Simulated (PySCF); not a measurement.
Isomers of C3H5F.

All values: PBE0/pcSseg-1 (PySCF) at GFN2-xTB geometries, gas phase, one conformer each.

(1) Rank by the lowest IAO charge on any atom, lowest value first.
A. `C=C(C)F` (2-fluoropropene)
B. `[CH2:1]=[CH:2][CH2:3][F:4]` with C1–C2–C3–F4 0°
C. `C/C=C/F`

## Answers

(1) A (-0.447 e), C (-0.418 e), B (-0.324 e).

All values together:

```csv
SMILES,μ (D),HOMO (eV),LUMO (eV),lowest IAO charge (e),highest IAO charge (e),lowest Hirshfeld charge (e),highest Hirshfeld charge (e)
C=C(C)F,1.65,-7.37,0.59,-0.447 (C),+0.311 (C),-0.145 (C),+0.098 (C)
FC1CC1,1.74,-8.14,1.59,-0.316 (C),+0.164 (H),-0.117 (F),+0.054 (H)
C=CCF,1.74,-7.72,0.28,-0.324 (F),+0.160 (H),-0.112 (F),+0.051 (H)
C/C=C/F,1.80,-7.23,0.66,-0.418 (C),+0.159 (H),-0.112 (C),+0.056 (H)
```

Conformers: `[CH2:1]=[CH:2][CH2:3][F:4]` with C1–C2–C3–F4 0°.

Cost: 4 timed runs behind this (PBE0/pcSseg-1 NMR shielding; inputs of 9 atoms) took 4.1 to 7.9 s of wall time each, on one thread (processor not recorded).
